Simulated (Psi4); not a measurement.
# triplet CH6N2: levels of theory compared

We compute a comparison of 3 runs (UB3LYP/cc-pVDZ, UCAM-B3LYP/cc-pVDZ, UM06-2X/cc-pVDZ) of triplet CH6N2. 

The results are computed with Psi4 1.11.

## Step 1: Starting point

The species is CH6N2 (9 atoms), meant as a triplet with charge 0. As SMILES of the parent species, `CNN`. Geometry: relaxed at PBE0-D4/def2-TZVP. This is one conformer, not always the lowest. That shape belongs to the parent species and isn't relaxed for this state.

Bond lengths: C1–N2 1.445 Å, N2–N3 1.412 Å, C1–H4 1.102 Å, C1–H5 1.093 Å, C1–H6 1.091 Å, N2–H7 1.015 Å, N3–H8 1.017 Å, N3–H9 1.011 Å. Some angles: C1–N2–N3 110.6°, C1–N2–H7 109.7°, N3–N2–H7 111.5°, N2–C1–H4 114.0°, N2–C1–H5 108.8°, N2–C1–H6 109.0°, N2–N3–H8 112.5°, N2–N3–H9 108.7°, H4–C1–H5 108.3°, H4–C1–H6 107.9°.

## Step 2: A single-point energy at UB3LYP/cc-pVDZ (run 1)

Input file job.json:

```json
{
  "schema_name": "qcschema_input",
  "schema_version": 1,
  "molecule": {
    "schema_name": "qcschema_molecule",
    "schema_version": 2,
    "symbols": ["C", "N", "N", "H", "H", "H", "H", "H", "H"],
    "geometry": [-1.19487383, 1.46038035, -0.78782682, 1.16596102, 0.32956824, -0.01322808, 0.73113504, -1.65936851, 1.71058009, -2.53109917, 0.12037555, -1.65728981, -0.7997321, 2.960067, -2.15145319, -2.11441456, 2.29223779, 0.85925847, 2.12877648, -0.2774118, -1.55770124, 0.31161584, -3.31665832, 0.8307236, 2.30263128, -1.9091903, 2.76693699],
    "molecular_charge": 0,
    "molecular_multiplicity": 3,
    "fix_symmetry": "c1"
  },
  "driver": "energy",
  "model": {
    "method": "b3lyp",
    "basis": "cc-pVDZ"
  },
  "keywords": {
    "reference": "uks",
    "puream": true,
    "e_convergence": 1e-09,
    "d_convergence": 1e-08,
    "scf_type": "pk",
    "dft_radial_points": 99,
    "dft_spherical_points": 590,
    "maxiter": 200,
    "scf_properties": ["QUADRUPOLE", "MULLIKEN_CHARGES", "WIBERG_LOWDIN_INDICES"]
  }
}
```

Started as:

```
$ psi4 --qcschema job.json -n 1 --memory 1600MB
```

stdout:

```text
[...]
  Running in c1 symmetry.
[...]
  Nuclear repulsion =   84.563479771098315
[...]
  Multiplicity = 3
[...]
  Nalpha       = 14
  Nbeta        = 12
[...]
    Number of basis functions: 72
[...]
   @UKS iter   1:  -150.63250527067183    1.00871e-01   1.03729e-02 ADIIS/DIIS
[...]
   @UKS iter  18:  -150.95118923777096   -1.02318e-12   5.66478e-09 DIIS
[...]
   @S^2 Observed:                2.003522580E+00
[...]
  @UKS Final Energy:  -150.95118923777096
   => Energetics <=
    Nuclear Repulsion Energy =             84.5634797710983150
    One-Electron Energy =                -369.4356593332844909
    Two-Electron Energy =                 151.2300843251470326
    DFT Exchange-Correlation Energy =     -17.3090940007318608
    Empirical Dispersion Energy =           0.0000000000000000
    VV10 Nonlocal Energy =                  0.0000000000000000
    Total Energy =                       -150.9511892377709614
[...]
 Multipole Moments:
 ------------------------------------------------------------------------------------
     Multipole            Electronic (a.u.)      Nuclear  (a.u.)        Total (a.u.)
 ------------------------------------------------------------------------------------
 L = 1.  Multiply by 2.5417464519 to convert [e a0] to [Debye]
 Dipole X            :          0.7278874           -1.0950102           -0.3671228
 Dipole Y            :          0.4448509            0.0165727            0.4614236
 Dipole Z            :          1.6401190           -1.3188372            0.3212818
 Magnitude           :                                                    0.6715004
 L = 2.  Multiply by 1.3450342976 to convert [e a0^2] to [Debye ang]
 Quadrupole XX       :        -58.5791033           42.1933606          -16.3857427
 Quadrupole XY       :         29.0321964          -29.6713465           -0.6391501
[...]
```

The result, in JSON:

```text
{
 "driver": "energy",
 "model": {
  "method": "b3lyp",
  "basis": "cc-pVDZ"
 },
 "success": true,
 "return_result": -150.95118923777096,
 "properties": {
  "calcinfo_nbasis": 72,
  "calcinfo_nmo": 72,
  "calcinfo_nalpha": 14,
  "calcinfo_nbeta": 12,
  "calcinfo_natom": 9,
  "nuclear_repulsion_energy": 84.56347977109832,
  "return_energy": -150.95118923777096,
  "scf_one_electron_energy": -369.4356593332845,
  "scf_two_electron_energy": 151.23008432514703,
  "scf_xc_energy": -17.30909400073186,
  "scf_dipole_moment": [-0.3671227863305728, 0.46142359086598844, 0.3212817736078293],
  "scf_total_energy": -150.95118923777096,
  "scf_iterations": 18
 }
}
```

Wall time 29 s (1 thread of Intel Xeon 6975P-C (Granite Rapids), shared host); peak memory 0.81 GiB.

## Step 3: Energy and gradient at UCAM-B3LYP/cc-pVDZ (run 2)

Input file ch6n2.json:

```json
{
 "schema_name": "qcschema_input",
 "schema_version": 1,
 "molecule": {
  "schema_name": "qcschema_molecule",
  "schema_version": 2,
  "symbols": ["C", "N", "N", "H", "H", "H", "H", "H", "H"],
  "geometry": [-1.19487383, 1.46038035, -0.78782682, 1.16596102, 0.32956824, -0.01322808, 0.73113504, -1.65936851, 1.71058009, -2.53109917, 0.12037555, -1.65728981, -0.7997321, 2.960067, -2.15145319, -2.11441456, 2.29223779, 0.85925847, 2.12877648, -0.2774118, -1.55770124, 0.31161584, -3.31665832, 0.8307236, 2.30263128, -1.9091903, 2.76693699],
  "molecular_charge": 0,
  "molecular_multiplicity": 3,
  "fix_symmetry": "c1"
 },
 "driver": "gradient",
 "model": {
  "method": "cam-b3lyp",
  "basis": "cc-pVDZ"
 },
 "keywords": {
  "reference": "uks",
  "puream": true,
  "e_convergence": 1e-09,
  "d_convergence": 1e-08,
  "scf_type": "pk",
  "dft_radial_points": 99,
  "dft_spherical_points": 590,
  "maxiter": 200,
  "scf_properties": ["MAYER_INDICES", "WIBERG_LOWDIN_INDICES", "LOWDIN_CHARGES"]
 }
}
```

Started as:

```
$ psi4 --qcschema ch6n2.json -n 1 --memory 1600MB
```

stdout:

```text
[...]
  Running in c1 symmetry.
[...]
  Nuclear repulsion =   84.563479771098315
[...]
  Multiplicity = 3
[...]
  Nalpha       = 14
  Nbeta        = 12
[...]
    Number of basis functions: 72
[...]
   @UKS iter   1:  -150.67351231039856   -7.28057e-02   8.01924e-03 DIIS/ADIIS
[...]
   @UKS iter  20:  -150.86388785486571   -8.15703e-12   8.41244e-09 DIIS
[...]
   @S^2 Observed:                2.004391538E+00
[...]
  @UKS Final Energy:  -150.86388785486571
   => Energetics <=
    Nuclear Repulsion Energy =             84.5634797710983150
    One-Electron Energy =                -369.4146977327923196
    Two-Electron Energy =                 149.4010465321147478
    DFT Exchange-Correlation Energy =     -15.4137164252864380
    Empirical Dispersion Energy =           0.0000000000000000
    VV10 Nonlocal Energy =                  0.0000000000000000
    Total Energy =                       -150.8638878548657090
[...]
  -Total Gradient:
     Atom            X                  Y                   Z
    ------   -----------------  -----------------  -----------------
       1       -0.004536129697    -0.023359103153    -0.014566345432
       2        0.099003911112     0.036901072596    -0.059491783861
       3       -0.002005791009    -0.066796210375    -0.023370653580
       4       -0.007290222786     0.012156976468     0.000971865309
       5       -0.006207172388    -0.002821691782     0.009325188110
       6        0.002649310892     0.001370293575    -0.005569374011
       7       -0.067609941340     0.018932481190     0.059976809005
       8        0.009431881674     0.018583988860     0.030630860364
       9       -0.023435062860     0.005031899375     0.002092885731
[...]
```

It took 42 s on 1 thread of Intel Xeon 6975P-C (Granite Rapids), shared host; peak memory 0.84 GiB.

## Step 4: Energy and gradient at UM06-2X/cc-pVDZ (run 3)

Input file calc.in:

```
memory 1600 mb

molecule m {
  0 3
  C     -0.632300     0.772800    -0.416900
  N      0.617000     0.174400    -0.007000
  N      0.386900    -0.878100     0.905200
  H     -1.339400     0.063700    -0.877000
  H     -0.423200     1.566400    -1.138500
  H     -1.118900     1.213000     0.454700
  H      1.126500    -0.146800    -0.824300
  H      0.164900    -1.755100     0.439600
  H      1.218500    -1.010300     1.464200
  units angstrom
  symmetry c1
}

set globals {
  basis                cc-pVDZ
  reference            uks
  puream               true
  e_convergence        1e-09
  d_convergence        1e-08
  scf_type             pk
  dft_radial_points    99
  dft_spherical_points 590
  maxiter              200
}

energy_value, wavefunction = gradient("m06-2x", return_wfn=True)
```

Started as:

```
$ psi4 -n 1 calc.in calc.out
```

calc.out:

```text
[...]
  Running in c1 symmetry.
[...]
  Nuclear repulsion =   84.563479744097521
[...]
  Multiplicity = 3
[...]
  Nalpha       = 14
  Nbeta        = 12
[...]
    Number of basis functions: 72
[...]
   @UKS iter   1:  -150.70010294881621   -3.52912e-02   7.31293e-03 ADIIS/DIIS
[...]
   @UKS iter  19:  -150.86404457482129   -3.72324e-12   4.96090e-09 DIIS
[...]
   @S^2 Observed:                2.004324092E+00
[...]
  @UKS Final Energy:  -150.86404457482129
   => Energetics <=
    Nuclear Repulsion Energy =             84.5634797440975206
    One-Electron Energy =                -369.2865780977231225
    Two-Electron Energy =                 144.1399572283906991
    DFT Exchange-Correlation Energy =     -10.2809034495864076
    Empirical Dispersion Energy =           0.0000000000000000
    VV10 Nonlocal Energy =                  0.0000000000000000
    Total Energy =                       -150.8640445748212926
[...]
  -Total Gradient:
     Atom            X                  Y                   Z
    ------   -----------------  -----------------  -----------------
       1       -0.001629964950    -0.028362000030    -0.013975198143
       2        0.095397859927     0.040827289489    -0.053275867414
       3        0.002739104272    -0.062590096970    -0.031369829422
       4       -0.008987984428     0.012640048755     0.000406757144
       5       -0.006671174167    -0.002036030232     0.008845177049
       6        0.002200727848     0.001786357994    -0.005889430206
       7       -0.065558544654     0.017384856447     0.060487501318
       8        0.004466292376     0.015796785133     0.032129962312
       9       -0.021973667787     0.004579624840     0.002635242682
[...]
```

It took 59 s on 1 thread of Intel Xeon 6975P-C (Granite Rapids), shared host; peak memory 1.1 GiB.

## Step 5: Overview of the runs

```tsv
run	level	task	energy (Eh)	dipole moment (D)	HOMO energy (eV)	⟨S²⟩	wall time
1	UB3LYP/cc-pVDZ	energy	-150.951189	1.71	-0.62	2.004	29 s
2	UCAM-B3LYP/cc-pVDZ	gradient	-150.863888	2.00	-1.62	2.004	42 s
3	UM06-2X/cc-pVDZ	gradient	-150.864045	2.07	-1.42	2.004	59 s
```

## Step 6: Outcome

```
                                 quantity          value
                      run 3: total energy  -150.86404 Eh
                     run 3: dipole moment         2.07 D
run 3: HOMO energy (highest over α and β)       -1.42 eV
                              run 3: ⟨S²⟩          2.004
          run 3: largest force on an atom     5.998 eV/Å
```

What this shows: The dipole moment (its size) runs from 1.71 D (UB3LYP/cc-pVDZ) to 2.07 D (UM06-2X/cc-pVDZ). Totals of different functionals can't be ranked against each other. All runs together took 2.2 min, the longest 59 s.
